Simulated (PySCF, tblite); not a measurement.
# C4H10O: protonation, NMR shifts, part 2 of 3

tblite 0.8.0 and PySCF 2.14.0. Atoms count from 0. The steps go on from the part before.

## Step 8: Harmonic vibrations with GFN2-xTB

What the job is given:

```
{"job": {"kind": "ir", "xc": "GFN2-xTB", "basis": "xTB"}, "charge": 1, "multiplicity": 1}
C      2.173405    -0.199739     0.217680
C      0.755258     0.049058    -0.289401
C     -0.164522     0.324212     0.889803
O     -1.471011     0.844320     0.431812
C     -2.322833    -0.127624    -0.223873
H      2.201004    -1.050292     0.893189
H      2.828880    -0.410618    -0.620983
H      2.559932     0.671623     0.738244
H      0.753915     0.913219    -0.954995
H      0.422874    -0.826130    -0.847382
H      0.262922     1.114669     1.510407
H     -0.319200    -0.574252     1.493452
H     -2.510650    -0.993426     0.412476
H     -1.830610    -0.440165    -1.142564
H     -3.260893     0.364625    -0.475893
H     -1.951907     1.208470     1.201866
```

The log of the run:

```text
mode    cm-1     km/mol
  1      66.3      0.42
  2      96.7      1.77
  3     196.2      0.22
  4     227.3      1.87
  5     272.2      6.57
  6     311.1      1.46
  7     452.6      6.27
  8     793.9     40.72
  9     804.8     90.76
 10     824.7     55.20
 11     901.1     14.19
 12     944.9     26.40
 13     974.3     44.54
 14    1067.4     22.58
 15    1080.1      9.52
 16    1084.5      0.75
 17    1137.7     11.59
 18    1163.0      3.12
 19    1224.8      9.59
 20    1241.8     60.40
 21    1255.0      4.63
 22    1286.4     10.70
 23    1324.6      5.10
 24    1390.9     15.05
 25    1418.2     11.67
 26    1421.3     10.08
 27    1426.4     20.34
 28    1435.7     32.75
 29    1475.2      2.55
 30    1486.3      8.85
 31    1489.7     13.80
 32    2980.2      3.43
 33    2999.5      2.15
 34    3008.4      8.19
 35    3014.0     10.30
 36    3023.9      1.31
 37    3052.6      4.28
 38    3057.8     18.20
 39    3061.0     18.24
 40    3067.5      3.55
 41    3077.6      3.24
 42    3272.6     94.90
ZPE 382.149  H(298)-E 403.509  G(298)-E 302.660 kJ/mol  S 338.25 J/(mol K)
```

The strongest bands and the atoms that carry them (share of the mass-weighted mode):

| cm⁻¹ | km/mol | atoms |
| --- | --- | --- |
| 794 | 40.7 | H9 23 %, H8 21 %, H10 16 %, H11 15 % |
| 805 | 90.8 | H15 67 % |
| 825 | 55.2 | C2 45 %, O3 22 %, C4 12 % |
| 945 | 26.4 | H6 31 %, C2 19 %, C0 13 % |
| 974 | 44.5 | O3 42 %, C4 36 % |
| 1242 | 60.4 | H15 61 % |
| 1436 | 32.8 | H13 49 %, H12 23 %, H14 21 % |
| 3273 | 94.9 | H15 94 % |

## Step 9: Geometry optimisation at PBE0-D3(BJ)/def2-SVP

This step treats C₄H₁₁O+, `CCC[OH+]C`.

The job, as its differences from that of step 8:

```diff
@@ -1,2 +1,2 @@
-{"job": {"kind": "ir", "xc": "GFN2-xTB", "basis": "xTB"}, "charge": 1, "multiplicity": 1}
+{"job": {"xc": "PBE0", "basis": "def2-SVP", "d3": "d3bj", "grid": 1, "kind": "geom"}, "charge": 1, "multiplicity": 1}
 C      2.173405    -0.199739     0.217680
```

The log of the run:

```text
step   0  E = -233.53127318  max force = 0.024279
step   1  E = -233.53450365  max force = 0.004603
step   2  E = -233.53465167  max force = 0.001512
step   3  E = -233.53467365  max force = 0.000555
step   4  E = -233.53467980  max force = 0.000176
optimisation converged
```

It took 20 s on 1 thread of Arm Neoverse V2, shared host; peak memory 0.63 GiB.

Along the way:

| step | energy from step 0 (eV) | largest force component (eV/Å) |
| --- | --- | --- |
| 0 | 0.0000 | 1.2485 |
| 1 | -0.0879 | 0.2367 |
| 2 | -0.0919 | 0.0778 |
| 3 | -0.0925 | 0.0285 |
| 4 | -0.0927 | 0.0091 |

Close pairs (by a distance rule), those that changed most:

| bond | before (Å) | after (Å) | change (Å) |
| --- | --- | --- | --- |
| C2–O3 | 1.479 | 1.501 | +0.022 |
| C1–C2 | 1.521 | 1.503 | -0.018 |
| C0–H7 | 1.086 | 1.100 | +0.014 |
| O3–C4 | 1.449 | 1.463 | +0.014 |
| C0–H5 | 1.087 | 1.100 | +0.014 |
| C0–H6 | 1.085 | 1.098 | +0.013 |
| C1–H9 | 1.090 | 1.102 | +0.012 |
| C1–H8 | 1.091 | 1.102 | +0.011 |

The final coordinates are the input of the step that follows.

| at the end point | value |
| --- | --- |
| point group (found at 0.08 Å tolerance) | C1 |
| rotational constants (GHz, main isotopes) | 12.894, 2.303, 2.130 |

## Step 10: Harmonic vibrations (C₄H₁₁O+): PBE0-D3(BJ)/def2-SVP

What the job is given:

```
{"job": {"xc": "PBE0", "basis": "def2-SVP", "d3": "d3bj", "grid": 2, "kind": "hessian"}, "charge": 1, "multiplicity": 1}
C      2.177466    -0.263645     0.240449
C      0.771258     0.050207    -0.262880
C     -0.128817     0.358596     0.900211
O     -1.478690     0.808922     0.421507
C     -2.356233    -0.145339    -0.256790
H      2.186858    -1.134501     0.912837
H      2.832401    -0.495587    -0.609696
H      2.618168     0.590780     0.775245
H      0.792237     0.917002    -0.942588
H      0.387044    -0.812288    -0.830358
H      0.224758     1.219374     1.483520
H     -0.306501    -0.500998     1.564640
H     -2.539204    -1.004818     0.401455
H     -1.845843    -0.438369    -1.178810
H     -3.278975     0.397160    -0.490131
H     -1.951450     1.312986     1.107110
```

The log of the run:

```text
coarse grid: 12256 points
cycle   1  E = -233.4629442963  dE =  5.289e-01  |g| = 3.464e-01  |ddm| = 3.602e+00
cycle   2  E = -233.4701971558  dE = -7.253e-03  |g| = 3.129e-01  |ddm| = 7.741e-01
cycle   3  E = -233.4939929064  dE = -2.380e-02  |g| = 4.967e-02  |ddm| = 3.164e-01
cycle   4  E = -233.4945640156  dE = -5.711e-04  |g| = 8.693e-03  |ddm| = 4.363e-02
cycle   5  E = -233.4945733049  dE = -9.289e-06  |g| = 5.954e-03  |ddm| = 1.114e-02
cycle   6  E = -233.4945797838  dE = -6.479e-06  |g| = 6.313e-04  |ddm| = 4.260e-03
final grid: 115136 points
cycle   7  E = -233.5346599972  dE = -2.612e-05  |g| = 1.140e-02  |ddm| = 2.623e-02
cycle   8  E = -233.5346396284  dE =  2.037e-05  |g| = 1.549e-02  |ddm| = 1.899e-02
cycle   9  E = -233.5346881678  dE = -4.854e-05  |g| = 1.303e-03  |ddm| = 1.064e-02
cycle  10  E = -233.5346885428  dE = -3.750e-07  |g| = 1.208e-04  |ddm| = 1.162e-03
cycle  11  E = -233.5346885454  dE = -2.638e-09  |g| = 4.016e-05  |ddm| = 1.312e-04
cycle  12  E = -233.5346885458  dE = -3.653e-10  |g| = 1.335e-05  |ddm| = 4.525e-05
cycle  13  E = -233.5346885458  dE = -4.411e-11  |g| = 1.029e-06  |ddm| = 1.294e-05
converged SCF energy = -233.5346885458

mode    cm-1
  1      54.7
  2     101.9
  3     174.2
  4     234.3
  5     258.7
  6     304.4
  7     452.1
  8     642.2
  9     773.5
 10     792.8
 11     893.5
 12     935.7
 13     962.7
 14    1065.8
 15    1108.9
 16    1148.1
 17    1171.5
 18    1211.6
 19    1279.7
 20    1320.9
 21    1321.9
 22    1388.6
 23    1404.0
 24    1434.5
 25    1452.5
 26    1456.7
 27    1466.8
 28    1472.7
 29    1474.2
 30    1475.8
 31    1493.4
 32    3072.2
 33    3078.2
 34    3100.9
 35    3103.9
 36    3137.9
 37    3169.4
 38    3186.7
 39    3193.7
 40    3235.3
 41    3259.6
 42    3753.9
ZPE 394.886  H(298)-E 416.538  G(298)-E 314.991 kJ/mol  S 340.59 J/(mol K)
```

Run time: 4.3 min. Hardware: 1 thread of Arm Neoverse V2, shared host; peak memory 1.8 GiB.

Zero-point energy 394.89 kJ/mol (xTB gave 382.15).

## Step 11: Single point (C₄H₁₁O+): wB97X-D3(BJ)/def2-TZVP

Geometry: PBE0-D3(BJ)/def2-SVP.

The job, as its differences from that of step 10:

```diff
@@ -1,2 +1,2 @@
-{"job": {"xc": "PBE0", "basis": "def2-SVP", "d3": "d3bj", "grid": 2, "kind": "hessian"}, "charge": 1, "multiplicity": 1}
+{"job": {"kind": "sp", "xc": "wB97X", "basis": "def2-TZVP", "d3": "d3bj", "grid": 2}, "charge": 1, "multiplicity": 1}
 C      2.177466    -0.263645     0.240449
```

The log of the run:

```text
coarse grid: 12256 points
cycle   1  E = -234.1397521489  dE =  7.942e-01  |g| = 4.039e-01  |ddm| = 2.503e+00
cycle   2  E = -234.1756423399  dE = -3.589e-02  |g| = 2.278e-01  |ddm| = 5.445e-01
cycle   3  E = -234.1859556250  dE = -1.031e-02  |g| = 4.802e-02  |ddm| = 1.394e-01
cycle   4  E = -234.1864146926  dE = -4.591e-04  |g| = 2.049e-02  |ddm| = 5.414e-02
cycle   5  E = -234.1864841504  dE = -6.946e-05  |g| = 5.397e-03  |ddm| = 1.504e-02
cycle   6  E = -234.1864900136  dE = -5.863e-06  |g| = 1.126e-03  |ddm| = 6.091e-03
final grid: 115136 points
cycle   7  E = -234.1757097520  dE = -5.797e-05  |g| = 6.335e-03  |ddm| = 2.904e-02
cycle   8  E = -234.1757102600  dE = -5.079e-07  |g| = 6.375e-03  |ddm| = 5.775e-03
cycle   9  E = -234.1757167424  dE = -6.482e-06  |g| = 4.924e-04  |ddm| = 2.708e-03
cycle  10  E = -234.1757167885  dE = -4.611e-08  |g| = 2.017e-04  |ddm| = 5.349e-04
cycle  11  E = -234.1757167988  dE = -1.028e-08  |g| = 2.555e-05  |ddm| = 1.895e-04
cycle  12  E = -234.1757167991  dE = -3.167e-10  |g| = 8.815e-06  |ddm| = 5.721e-05
converged SCF energy = -234.1757167991
```

It took 10 s on 1 thread of Arm Neoverse V2, shared host; peak memory 0.72 GiB.

## Step 12: Protonation: wB97X-D3(BJ)/def2-TZVP

This step combines the energies above: geometries from PBE0-D3(BJ)/def2-SVP, zero-point and thermal terms from PBE0-D3(BJ)/def2-SVP.

What the job is given:

```
{"job": {"kind": "pa", "geom": {"xc": "PBE0", "basis": "def2-SVP", "d3": "d3bj", "grid": 1}, "hess": 1, "level": {"xc": "wB97X", "basis": "def2-TZVP", "d3": "d3bj"}}, "charge": 0, "multiplicity": 1}
C      2.147888    -0.245732     0.244004
C      0.780663     0.125338    -0.307041
C     -0.220175     0.438292     0.796840
O     -1.465118     0.881697     0.337088
C     -2.282111    -0.113665    -0.194138
H      2.091148    -1.130401     0.898742
H      2.859320    -0.477315    -0.562099
H      2.577553     0.575770     0.839553
H      0.853951     1.008579    -0.963298
H      0.400457    -0.696975    -0.936012
H      0.177986     1.248737     1.429591
H     -0.343220    -0.450226     1.452976
H     -2.440058    -0.944008     0.523605
H     -1.884523    -0.548573    -1.131120
H     -3.258275     0.339059    -0.418683
```

Output (the driver's rows laid out field by field):

```text
protonation site by site, wB97X-D3(BJ)/def2-TZVP // PBE0-D3(BJ)/def2-SVP

row 1
  formula                 C4H11O
  charge                  1
  multiplicity            1
  smiles                  CCC[OH+]C
  kept                    yes
  pieces                  1
  point_group             C1
  atom                    3
  element                 O
  electronic              852.27
  enthalpy                822.51
  free_energy             792.45
  share_gas               1.0
```

Wall time 9.3 min (1 thread of Arm Neoverse V2, shared host); peak memory 0.72 GiB.

Energy given off on adding a proton (kJ/mol, gas phase, 298 K for the thermal columns):

| site | product | electronic | enthalpy | free energy |
| --- | --- | --- | --- | --- |
| O3 | CCC[OH+]C | 852.3 | 822.5 | 792.5 |

## Step 13: NMR shifts: GIAO PBE0/pcSseg-1

The job, as its differences from that of step 12:

```diff
@@ -1,2 +1,2 @@
-{"job": {"kind": "pa", "geom": {"xc": "PBE0", "basis": "def2-SVP", "d3": "d3bj", "grid": 1}, "hess": 1, "level": {"xc": "wB97X", "basis": "def2-TZVP", "d3": "d3bj"}}, "charge": 0, "multiplicity": 1}
+{"job": {"kind": "nmr", "xc": "PBE0", "basis": "pcSseg-1", "pop": false}, "charge": 0, "multiplicity": 1}
 C      2.147888    -0.245732     0.244004
```

Level: GIAO PBE0/pcSseg-1 NMR shielding, non-relativistic, gas phase.

The log of the run:

```text
coarse grid: 11632 points
cycle   1  E = -233.2430964397  dE =  3.355e-01  |g| = 5.489e-01  |ddm| = 3.096e+00
cycle   2  E = -233.1971794522  dE =  4.592e-02  |g| = 7.529e-01  |ddm| = 1.157e+00
cycle   3  E = -233.3039930901  dE = -1.068e-01  |g| = 7.406e-02  |ddm| = 7.350e-01
cycle   4  E = -233.3048396300  dE = -8.465e-04  |g| = 3.142e-02  |ddm| = 6.464e-02
cycle   5  E = -233.3050690909  dE = -2.295e-04  |g| = 4.142e-03  |ddm| = 2.635e-02
cycle   6  E = -233.3050725568  dE = -3.466e-06  |g| = 1.007e-03  |ddm| = 3.552e-03
final grid: 109760 points
cycle   7  E = -233.3456433812  dE = -2.369e-05  |g| = 1.125e-02  |ddm| = 2.109e-02
cycle   8  E = -233.3456206362  dE =  2.275e-05  |g| = 1.587e-02  |ddm| = 1.713e-02
cycle   9  E = -233.3456685549  dE = -4.792e-05  |g| = 1.220e-03  |ddm| = 1.063e-02
cycle  10  E = -233.3456688787  dE = -3.238e-07  |g| = 1.091e-04  |ddm| = 1.167e-03
cycle  11  E = -233.3456688810  dE = -2.380e-09  |g| = 3.740e-05  |ddm| = 1.230e-04
cycle  12  E = -233.3456688813  dE = -2.923e-10  |g| = 1.387e-05  |ddm| = 3.855e-05
converged SCF energy = -233.3456688813

GIAO shielding tensors (ppm)
atom      isotropic    diamagn.    paramagn.     s11        s22        s33       span
  0 C      173.531     246.127     -72.595    166.458    167.345    186.791     20.333
  1 C      162.693     249.563     -86.869    144.939    167.848    175.293     30.354
  2 C      108.647     246.056    -137.409     75.110     91.408    159.423     84.312
  3 O      312.173     394.177     -82.003    263.569    316.410    356.541     92.973
  4 C      127.301     245.036    -117.735     90.980    109.482    181.441     90.461
  5 H       30.706      29.411       1.294     26.379     28.779     36.959     10.579
  6 H       30.128      28.072       2.056     25.740     27.466     37.179     11.439
  7 H       30.570      28.854       1.716     26.372     28.473     36.866     10.494
  8 H       30.168      31.506      -1.338     25.658     29.383     35.462      9.804
  9 H       29.509      32.509      -3.000     24.254     30.287     33.985      9.730
 10 H       27.685      30.578      -2.893     22.850     28.702     31.504      8.654
 11 H       28.449      31.732      -3.284     24.109     29.717     31.520      7.412
 12 H       28.547      29.218      -0.671     25.115     26.169     34.357      9.242
 13 H       27.869      30.413      -2.543     23.568     26.595     33.445      9.877
 14 H       27.676      27.894      -0.218     23.876     25.335     33.817      9.941
```

Run time: 7.7 s. Hardware: 1 thread of Arm Neoverse V2, shared host; peak memory 0.71 GiB.

The references, computed at this level on geometries of the same kind, shield at (ppm): ¹H TMS 31.27, ¹³C TMS 184.4, ¹⁷O H2O 334.6. Their shielding less the atom's gives the shift. The references are single molecules in the gas phase, so shifts against H2O, NH3, PH3, H3PO4 or CFCl3 are not on the usual liquid scales and can be off by tens of ppm. Atoms listed in one row are averaged.

| atoms | environment | σ (ppm) | δ (ppm) | δ scaled to CDCl3 |
| --- | --- | --- | --- | --- |
| C2 | sp3 CH2 bonded to O | 108.6 | 75.8 | 73.1 |
| C4 | methyl carbon bonded to O | 127.3 | 57.1 | 54.9 |
| C1 | sp3 CH2 | 162.7 | 21.7 | 20.6 |
| C0 | methyl carbon | 173.5 | 10.9 | 10.1 |
| H12, H13, H14 | hydrogen on a methyl carbon bonded to O | 28.03 | 3.24 | 3.28 |
| H10, H11 | hydrogen on an sp3 CH2 bonded to O | 28.07 | 3.20 | 3.25 |
| H8, H9 | hydrogen on an sp3 CH2 | 29.84 | 1.43 | 1.57 |
| H5, H6, H7 | hydrogen on a methyl carbon | 30.47 | 0.80 | 0.97 |
| O3 | ether oxygen | 312.2 | 22.4 | – |

The scaled column applies a straight-line fit of computed shieldings to shifts measured in CDCl3 (root-mean-square error 0.21 ppm for H, 2.0 ppm for C).

[end of part 2 of 3]
